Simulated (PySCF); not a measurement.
Isomers of C4H9NO, one GFN2-xTB conformer each. Single-point energies are computed at PBE0/pcSseg-1 (PySCF, gas phase, no added dispersion term), electronic only.

| SMILES | GFN2-xTB relative energy (kcal/mol) |
| --- | --- |
| CC(=O)N(C)C | 0.0 |
| CCNC(C)=O | 0.2 |

Conformers: `[CH3:1][C:2](=[O:3])[N:4]([CH3:5])[CH3:6]` with C1–C2–N4–C5 -176°; `[CH3:1][CH2:2][NH:3][C:4]([CH3:5])=[O:6]` with C1–C2–N3–C4 -113°, C2–N3–C4–C5 177°.

Task: What does PBE0/pcSseg-1 give for the same structures?

Result: 
```json
{"SMILES": "CCNC(C)=O", "PBE0/pcSseg-1 E (Eh)": "-287.47493", "PBE0/pcSseg-1 (kcal/mol)": "0.0", "GFN2-xTB (kcal/mol)": "0.2", "point group": "C1"}
{"SMILES": "CC(=O)N(C)C", "PBE0/pcSseg-1 E (Eh)": "-287.46278", "PBE0/pcSseg-1 (kcal/mol)": "7.6", "GFN2-xTB (kcal/mol)": "0.0", "point group": "–"}
```

GFN2-xTB puts CC(=O)N(C)C lowest instead. As drawn, the lower has an N–H bond, which the higher lacks.

Task: Which frontier levels, dipoles and rotational constants go with these structures?

Result: 
| SMILES | HOMO (eV, PBE0/pcSseg-1) | LUMO (eV) | dipole (D) | A, B, C (MHz) |
| --- | --- | --- | --- | --- |
| CCNC(C)=O | -7.20 | 0.95 | 3.82 | 7520, 2072, 1814 |
| CC(=O)N(C)C | -6.85 | 0.99 | 3.99 | 4929, 3499, 2129 |

Of two timed runs behind this (PBE0/pcSseg-1 NMR shielding; inputs of 15 atoms), the shorter took 14 s of wall time and the longer 15 s, on one thread (processor not recorded).
